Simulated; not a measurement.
According to PBE in a plane-wave PAW code, SiMo$_{3}$ in the A15 (Cr3Si type) structure (Pm-3n) relaxes to a = 4.905 Å. Its formation energy from the elements is -0.32 eV/atom, with no fitted shifts.

Electronic character: metallic (no gap).

The bulk modulus is 249 GPa.

Measured, for comparison: ΔH_f (eV/atom) -0.32 [room temperature; 298 K; as given in CRC Handbook of Chemistry and Physics, Standard Thermodynamic Properties of Chemical Substances] against -0.32. The calculation is for a static lattice.

The cell was relaxed with PBE under the symmetry of its start. No spin polarisation was allowed. The references are the lowest solids computed at this level, not always the standard phases. Spin–orbit coupling is left out wherever it is not named.

Potentials: the later of the program's two PAW sets.
